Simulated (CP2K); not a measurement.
# [SiH3]+ (SMILES [SiH3+]) at GFN1-xTB

Aim: the energy change on altering one bond length of [SiH3]+ at GFN1-xTB, from 2 runs. 

The calculation is run with CP2K 2026.2.

4 further runs of the same task are left out: 3 that didn't finish, 1 set aside as unsound or not needed.

### 1 The system as given

The species is [SiH3]+ (4 atoms), meant as a singlet with charge +1. SMILES: `[SiH3+]`. The shape is that of a PBE0-D4/def2-TZVP optimisation.

Bond lengths: Si1–H2 1.472 Å, Si1–H3 1.472 Å, Si1–H4 1.472 Å. Angles: H2–Si1–H3 120.0°, H2–Si1–H4 120.0°, H3–Si1–H4 120.0°.

### 2 The energy at GFN1-xTB

File run.inp:

```
&global
  project_name run
  run_type ENERGY
  print_level MEDIUM
&end global

&force_eval
  method QS
  &dft
    charge 1
    &qs
      method XTB
      eps_default 1.0E-10
      &xtb
        gfn_type TBLITE
        &tblite
          method GFN1
        &end tblite
        check_atomic_charges F
      &end xtb
    &end qs
    &poisson
      periodic NONE
      poisson_solver ANALYTIC
    &end poisson
    &scf
      scf_guess ATOMIC
      eps_scf 1.0E-07
      max_scf 150
      added_mos 8
      &diagonalization
        algorithm STANDARD
      &end diagonalization
      &mixing
        method DIRECT_P_MIXING
        alpha 0.4
      &end mixing
      &smear ON
        method FERMI_DIRAC
        electronic_temperature [K] 300
      &end smear
    &end scf
    &print
      &moments
        periodic F
        reference COM
        max_moment 1
      &end moments
      &mo ON
        energies T
        occupation_numbers T
        ndigits 6
        &each
          qs_scf 0
        &end each
        add_last NUMERIC
      &end mo
      &hirshfeld OFF
      &end hirshfeld
    &end print
  &end dft
  &subsys
    &cell
      abc 17.3 18.3 18.2
      periodic NONE
    &end cell
    &coord
      Si     0.000000     0.000000     0.000000
      H      0.686900     0.675400     1.113000
      H     -0.118400    -1.467200    -0.009900
      H     -0.568500     0.791700    -1.103100
    &end coord
    &topology
      &center_coordinates
      &end center_coordinates
    &end topology
  &end subsys
&end force_eval
```

Command:

```console
OMP_NUM_THREADS=1 cp2k.psmp run.inp > run.out
```

What it wrote:

```text
CP2K| version string:                                       CP2K version 2026.2
[...]
 GLOBAL| Method name                                                        CP2K
[...]
 GLOBAL| Run type                                                         ENERGY
[...]
                             - Atoms:                                          4
[...]
                             - Spherical basis functions:                     15
[...]
 Number of electrons:                                                          6
[...]
  *** SCF run converged in     9 steps ***
[...]
  Fermi energy:                                                -0.58535666447760
[...]
 TB_DIPOLE| Moment [Debye]          0.00000291       0.00001445      -0.00000033
 TB_DIPOLE| Derivative [a.u.]       0.00000000       0.00000000       0.00000000
[...]
 ENERGY| Total FORCE_EVAL ( QS ) energy [hartree]             -2.930465787732349
[...]
```

It took 0.28 s on 1 thread of Arm Neoverse V1, shared host.

### 3 The distorted shape at the same level

File run.inp:

```
&GLOBAL
    PROJECT_NAME run
    RUN_TYPE ENERGY
    PRINT_LEVEL MEDIUM
&END GLOBAL

&FORCE_EVAL
    METHOD Quickstep
    &DFT
        CHARGE 1
        MULTIPLICITY 1
        &QS
            METHOD XTB
            EPS_DEFAULT 1.0E-10
            &XTB
                GFN_TYPE TBLITE
                &TBLITE
                    METHOD GFN1
                &END TBLITE
                CHECK_ATOMIC_CHARGES F
            &END XTB
        &END QS
        &POISSON
            PERIODIC NONE
            POISSON_SOLVER ANALYTIC
        &END POISSON
        &SCF
            SCF_GUESS ATOMIC
            EPS_SCF 1.0E-07
            MAX_SCF 150
            ADDED_MOS 8
            &DIAGONALIZATION
                ALGORITHM STANDARD
            &END DIAGONALIZATION
            &MIXING
                METHOD DIRECT_P_MIXING
                ALPHA 0.4
            &END MIXING
            &SMEAR ON
                METHOD FERMI_DIRAC
                ELECTRONIC_TEMPERATURE [K] 300
            &END SMEAR
        &END SCF
        &PRINT
            &MOMENTS
                PERIODIC F
                REFERENCE COM
                MAX_MOMENT 1
            &END MOMENTS
            &MO ON
                ENERGIES T
                OCCUPATION_NUMBERS T
                NDIGITS 6
                &EACH
                    QS_SCF 0
                &END EACH
                ADD_LAST NUMERIC
            &END MO
            &HIRSHFELD OFF
            &END HIRSHFELD
        &END PRINT
    &END DFT
    &SUBSYS
        &CELL
            ABC [angstrom] 18.1 19 19.6
            PERIODIC NONE
        &END CELL
        &COORD
            Si    -0.824286    -0.810486    -1.335610
            H      0.686900     0.675400     1.113000
            H     -0.942686    -2.277686    -1.345510
            H     -1.392786    -0.018786    -2.438710
        &END COORD
        &TOPOLOGY
            &CENTER_COORDINATES
            &END CENTER_COORDINATES
        &END TOPOLOGY
    &END SUBSYS
&END FORCE_EVAL
```

Command:

```console
OMP_NUM_THREADS=1 cp2k.psmp -i run.inp > run.out 2>&1
```

What it wrote:

```text
CP2K| version string:                                       CP2K version 2026.2
[...]
 GLOBAL| Method name                                                        CP2K
[...]
 GLOBAL| Run type                                                         ENERGY
[...]
 GENERATE| WARNING:: No connections detected for Hydrogen - Atom Nr:         2 !
 GENERATE|  Preliminary Number of Bonds generated:                             0
 GENERATE|  Achieved consistency in connectivity generation.
[...]
                             - Atoms:                                          4
[...]
                             - Spherical basis functions:                     15
[...]
 Number of electrons:                                                          6
[...]
  *** SCF run converged in    68 steps ***
[...]
  Fermi energy:                                                -0.59993156104207
[...]
 TB_DIPOLE| Moment [Debye]          0.79615583       0.78280931       1.29002976
 TB_DIPOLE| Derivative [a.u.]       0.00000000       0.00000000       0.00000000
[...]
 ENERGY| Total FORCE_EVAL ( QS ) energy [hartree]             -2.772006102242075
[...]
```

It took 0.34 s on 1 thread of Arm Neoverse V1, shared host.

### 4 What came out

At GFN1-xTB:

| quantity | value |
| --- | --- |
| first shape: total energy | -2.93047 Eh |
| first shape: HOMO energy | -19.91 eV |
| first shape: LUMO energy | -15.00 eV |
| first shape: HOMO–LUMO gap | 4.91 eV |
| first shape: dispersion energy | -1.37 kJ/mol |
| distorted shape: total energy | -2.77201 Eh |
| distorted shape: HOMO energy | -16.78 eV |
| distorted shape: LUMO energy | -15.87 eV |
| distorted shape: HOMO–LUMO gap | 0.92 eV |
| distorted shape: dispersion energy | -1.50 kJ/mol |
| energy change with the Si1–H2 bond stretched from 1.472 to 3.238 Å | 4.312 eV |

**Reading.** With the Si1–H2 bond stretched from 1.472 to 3.238 Å the energy rises by 4.31 eV (416 kJ/mol). The first shape isn't relaxed at this level, so the change isn't measured from a minimum.
